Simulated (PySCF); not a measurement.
# C4H6 (cyclobutene) at 6 levels

Aim: a comparison of 6 runs (B3LYP/def2-SVP, BHLYP/def2-SVP, BLYP/def2-SVP, M06-2X/def2-SVP, SVWN5/def2-SVP, SCS-MP2/def2-SVP) of C4H6 (cyclobutene). 

The results are computed with PySCF 2.14.0.

2 further runs of the same task are left out: 2 set aside as unsound or not needed.

## 1. The molecule

C4H6: 10 atoms, total charge 0, spin state singlet. As SMILES, `C1=CCC1`. The shape is that of a PBE0-D4/def2-TZVP optimisation.

Bond lengths: C1–C2 1.334 Å, C2–C3 1.508 Å, C1–C4 1.508 Å, C3–C4 1.558 Å, C1–H5 1.084 Å, C2–H6 1.084 Å, C3–H7 1.093 Å, C3–H8 1.094 Å, C4–H9 1.093 Å, C4–H10 1.094 Å. Some angles: C1–C2–C3 94.3°, C2–C1–C4 94.3°, C2–C3–C4 85.7°, C1–C4–C3 85.7°, C1–C2–H6 133.5°, C3–C2–H6 132.2°, C2–C1–H5 133.5°, C4–C1–H5 132.2°, C2–C3–H7 115.8°, C2–C3–H8 115.8°.

## 2. A single-point energy at B3LYP/def2-SVP (run 1)

File run.py:

```python
# C1=CCC1
from pyscf import gto, dft

mol = gto.M(
    atom='''
C     -0.330000     1.010500    -0.386400
C     -1.095000     0.121800     0.249600
C      0.015700    -0.884200     0.415100
C      0.909300     0.154000    -0.327900
H     -0.516400     1.994800    -0.800900
H     -2.137500     0.111500     0.547000
H     -0.118800    -1.833400    -0.110700
H      0.317500    -1.095900     1.444600
H      1.737300     0.553600     0.264000
H      1.301000    -0.184000    -1.291300
''',
    basis='def2-svp',
    verbose=3,
    max_memory=1860,
)

mf = dft.RKS(mol)
mf.xc = 'b3lyp'
mf.grids.level = 5
mf.conv_tol = 1e-10
mf.kernel()
if not mf.converged:
    mf = mf.newton().run(mf.mo_coeff, mf.mo_occ)

e_final = mf.e_tot
print('E = %.10f Eh' % e_final)
```

Started as:

```console
$ OMP_NUM_THREADS=1 python run.py
```

Log:

```text
converged SCF energy = -155.860981158596
E = -155.8609811586 Eh
```

Run time: 19 s. Hardware: 1 thread of Intel Xeon at 2.70GHz, shared host; peak memory 0.42 GiB.

## 3. A single-point energy at BHLYP/def2-SVP (run 2)

File calc.py:

```python
# C1=CCC1
from pyscf import gto, dft

mol = gto.M(
    atom='''
C     -0.623610     1.909568    -0.730190
C     -2.069250     0.230169     0.471676
C      0.029669    -1.670896     0.784425
C      1.718328     0.291018    -0.619641
H     -0.975855     3.769626    -1.513482
H     -4.039290     0.210704     1.033680
H     -0.224499    -3.464624    -0.209193
H      0.599988    -2.070951     2.729898
H      3.283021     1.046152     0.498888
H      2.458534    -0.347710    -2.440203
''',
    spin=0,
    verbose=4,
    charge=0,
    basis='def2-svp',
    max_memory=1860,
    unit='bohr',
)

mf = dft.RKS(mol, xc='bhandhlyp')
mf.conv_tol = 1e-10
mf.grids.level = 5
mf.kernel()
if not mf.converged:
    mf = mf.newton().run(mf.mo_coeff, mf.mo_occ)

energy = mf.e_tot
print('Final energy', energy)
```

Started as:

```console
$ OMP_NUM_THREADS=1 python calc.py
```

Log:

```text
PySCF version 2.14.0

[... 76 lines left out ...]
converged SCF energy = -155.755918504975
Final energy -155.7559185049749
```

Wall time 20 s (1 thread of Intel Xeon at 2.70GHz, shared host); peak memory 0.43 GiB.

Runs 3 to 5 aren't shown in full; the table further down has their settings and results.

## 4. A single-point energy at SCS-MP2/def2-SVP (run 6)

File input.py:

```python
from pyscf import gto, scf, mp

mol = gto.M(
    atom=[
    ('C', (-0.330000, 1.010500, -0.386400)),
    ('C', (-1.095000, 0.121800, 0.249600)),
    ('C', (0.015700, -0.884200, 0.415100)),
    ('C', (0.909300, 0.154000, -0.327900)),
    ('H', (-0.516400, 1.994800, -0.800900)),
    ('H', (-2.137500, 0.111500, 0.547000)),
    ('H', (-0.118800, -1.833400, -0.110700)),
    ('H', (0.317500, -1.095900, 1.444600)),
    ('H', (1.737300, 0.553600, 0.264000)),
    ('H', (1.301000, -0.184000, -1.291300)),
],
    verbose=3,
    charge=0,
    basis='def2-svp',
    max_memory=1860,
)

mf = scf.RHF(mol)
mf.conv_tol = 1e-10
mf.kernel()
if not mf.converged:
    mf = mf.newton().run(mf.mo_coeff, mf.mo_occ)

pt = mp.MP2(mf, frozen=4).run()
etot = mf.e_tot + 1.2 * pt.e_corr_os + pt.e_corr_ss / 3
print('E = %.10f Eh' % etot)
```

Started as:

```console
$ OMP_NUM_THREADS=1 python input.py
```

Log:

```text
converged SCF energy = -154.787494612998
E(RMP2) = -155.329449632259  E_corr = -0.541955019260368
E(SCS-RMP2) = -155.327096445019  E_corr = -0.539601832020528
E = -155.3270964450 Eh
```

It took 3.3 s on 1 thread of Intel Xeon at 2.70GHz, shared host; peak memory 0.2 GiB.

## 5. Overview of the runs

```
run             level  integration grid  frozen core orbitals  energy (Eh)  dipole moment (D) of the reference  HOMO energy (eV)  LUMO energy (eV)  wall time
  1    B3LYP/def2-SVP                 5                     –  -155.860981                                0.15             -6.87              0.46       19 s
  2    BHLYP/def2-SVP                 5                     –  -155.755919                                0.12             -8.10              1.89       20 s
  3     BLYP/def2-SVP                 5                     –  -155.766905                                0.18             -5.77             -0.22       23 s
  4   M06-2X/def2-SVP                 5                     –  -155.775564                                0.16             -8.33              1.63       38 s
  5    SVWN5/def2-SVP                 5                     –  -154.392606                                0.25             -6.08             -0.56       15 s
  6  SCS-MP2/def2-SVP                 –                     4  -155.327096                                0.08             -9.59              4.75      3.3 s
```

## 6. Outcome

| quantity | value |
| --- | --- |
| run 6: total energy | -155.32710 Eh |
| run 6: dipole moment (Hartree–Fock density) | 0.08 D |
| run 6: HOMO energy (Hartree–Fock orbitals) | -9.59 eV |
| run 6: LUMO energy (Hartree–Fock orbitals) | 4.75 eV |
| run 6: HOMO–LUMO gap (Hartree–Fock orbitals) | 14.34 eV |
| run 6: correlation energy (4 core orbitals frozen) | -539.6 mEh |

What this shows: Over runs 1, 2, 3, 4, 5 the dipole moment (its size) runs from 0.12 D (BHLYP/def2-SVP) to 0.25 D (SVWN5/def2-SVP). Over runs 1, 2, 3, 4, 5 the HOMO–LUMO gap runs from 5.53 eV (SVWN5/def2-SVP) to 9.98 eV (BHLYP/def2-SVP). Totals of different functionals can't be ranked against each other. All runs together took 2 min, the longest 38 s.
